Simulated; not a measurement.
Job for the program: R-PBE0/def2-TZVPP on Si2, 2S+1 = 1, a spin state set in the input, which need not be the lowest, a point of a bond scan (R = 2.295 Å).

Input:
```yaml
crystal:
  periodic: [false, false, false]
  atoms:
    - {symbol: Si, position_ang: [0.00000000, 0.00000000, 0.00000000]}
    - {symbol: Si, position_ang: [0.00000000, 0.00000000, 2.29492400]}
basis:
  gaussian:
    orbitals: def2-TZVPP
    pivot_positions_ang: [[0.00000000, 0.00000000, 0.00000000], [0.00000000, 0.00000000, 2.29492400]]
hamiltonian:
  xc: {name: PBE0}
output: {forces: true, orbitals: {seedname: ./end}}
```

Program output:

```
WARN dft: RAYON_NUM_THREADS=1 ignored (pool sized by the plan → 1); use --threads N
Functional definition: PBE0
integrals: 0.02 GiB planned
582 factors; their error is unknown
mean field: 0.20 GiB planned
mean field evaluation 1: about -15743.8909 eV, gradient 8.7e0 eV
mean field evaluation 2: about -15744.0702 eV, gradient 5.8e0 eV
mean field evaluation 4: about -15744.1679 eV, gradient 7.8e-2 eV
mean field evaluation 8: about -15744.1974 eV, gradient 1.9e-3 eV
mean field evaluation 16: about -15744.1974 eV, gradient 7.7e-2 eV
mean field -15744.19744278 eV, -578.5885842218 hartree, gradient 7.2e-6 eV, S^2 0.000000; 2 other end points of the search recorded, 0 dependent functions left out
the calculation of the forces begins
reference -15744.19746179 eV, -578.5885849204 hartree; 14, 14 occupied and 70, 70 virtual orbitals, 582 factors
Total energy: -15744.19746179 eV, -578.5885849204 hartree
Atom 0 at     0.000000     0.000000     0.000000 Å, force    -0.000000    -0.000000     0.114861 eV/Å
Atom 1 at     0.000000     0.000000     2.294924 Å, force     0.000000     0.000000    -0.114861 eV/Å
Dipole moment:     0.000000     0.000000     0.000000 e Å
```

Self-consistency was reached.

Cost: around 1.2 core-seconds (rough).
